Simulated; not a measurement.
The gradient vanishes at this geometry of CH2F2.

```xyz
5

C      0.1196     0.1196     0.0000
H      1.2472    -0.0194     0.0000
H     -0.0194     1.2472     0.0000
F     -1.4140     0.0666     0.0000
F      0.0666    -1.4140     0.0000
```
Charge 0, spin multiplicity 1.

Q: Minimum or saddle, according to PBE/def2-TZVP, restricted?

A: Saddle of order 2, 1980i, 460i cm⁻¹. Modes (cm⁻¹): 1980i, 460i, 579, 828, 1196, 1365, 1702, 2607, 2628. The lowest imaginary mode moves mainly H2, H3. Stepping along it and relaxing lowers the energy by 131.2 kcal/mol: the bonds are kept, in a shape that is tetrahedral (that point against this one: C–F 1.37 against 1.53 Å; sorted bond angles differing by up to 62°), and the point group is then C2v (minimum).
